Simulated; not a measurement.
Chalcopyrite AgGaSe₂: cohesive energy by level of theory

No measured value is used here.

```tsv
level (code)	value (eV/atom)	cell (Å³/atom)
LDA	3.93	23.46
PBE	3.05	25.73
PBE-D3(BJ)	3.38	24.65
PBEsol-D3(BJ)	?	23.51
rVV10	3.29	26.01
r²SCAN	?	24.87
HSE06	3.03	25.13
```

Question: What belongs in the gaps?

Answer: 
- PBEsol-D3(BJ), value (eV/atom): 3.77
- r²SCAN, value (eV/atom): 3.23

Each level is taken at its own relaxed cell. Cutoffs and k meshes differ between the levels. The program's density-functional and Hartree–Fock values are scalar-relativistic unless marked +SOC, with PAW data made under PBE.
